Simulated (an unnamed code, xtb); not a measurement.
Ligand exchange: C3H5F + MgH(NH2) → C3H7N + MgHF

Species: C3H5F `FC1CC1`, singlet; MgH(NH2), singlet; C3H7N (cyclopropylamine) `NC1CC1`, singlet; MgHF `[F][MgH]`, singlet. The partners trade F for NH2: C–F and Mg–NH2 bonds give way to C–NH2 and Mg–F.

Shapes, held fixed at every level: PBE0-D4/def2-TZVP. Flexible molecules stand in one conformer, not always the lowest. Programs: unnamed code, xtb 6.7.1. The zero-point and thermal change to 298 K, harmonic and unscaled (PBE0-D4/def2-TZVP), is +7.6 kJ/mol.

**Question.** Estimate ΔH(298 K) of this reaction.

**Answer.** The highest level, CCSD(T)/def2-TZVPP, gives ΔH(298 K) = -134.8 kJ/mol; the levels span -244.2 to -129.5. GFN0-xTB strays far from the other rows. The column of differences is taken from that level and isn't an error. No measured value is set beside it here. Outer-core shells of Mg are correlated in most correlated rows, in sets that cover them unevenly. Core time is wall time times threads, on shared x86 and Arm servers, and rough.

| level | kind | ΔH(298 K) (kJ/mol) | less CCSD(T)/def2-TZVPP | core time (sum over the molecules) |
| --- | --- | --- | --- | --- |
| GFN0-xTB | semi-empirical | -244.2 | -109.4 | – |
| SPW92/def2-TZVPP | LDA | -129.5 | +5.3 | 6.9 s |
| PBE-D4/def2-TZVPP | GGA | -132.4 | +2.4 | 13 s |
| BHLYP-D4/def2-TZVPP | global hybrid | -135.5 | -0.7 | 13 s |
| wB97X-V/def2-TZVPP | range-separated hybrid | -134.1 | +0.7 | 37 s |
| MP2/def2-TZVPP | perturbation theory | -144.0 | -9.2 | – |
| CCSD(T)/def2-SVP | coupled cluster or CI | -151.3 | -16.5 | 12 s |
| CCSD/def2-TZVPP | coupled cluster or CI | -135.0 | -0.2 | – |
| CCSD(T)/def2-TZVPP | coupled cluster or CI | -134.8 | 0.0 | 4.1 min |

Run times: on various AMD EPYC, Arm Neoverse and Intel Xeon processors (where recorded). For example: PBE0-D4/def2-TZVP vibrational analysis in the unnamed code (4 runs, 3 to 11 atoms), 5.5 to 63 s each on 2 to 4 threads. The times give a sense of scale, and aren't a controlled comparison. Some hosts were shared with other jobs. The unnamed code was a development build.
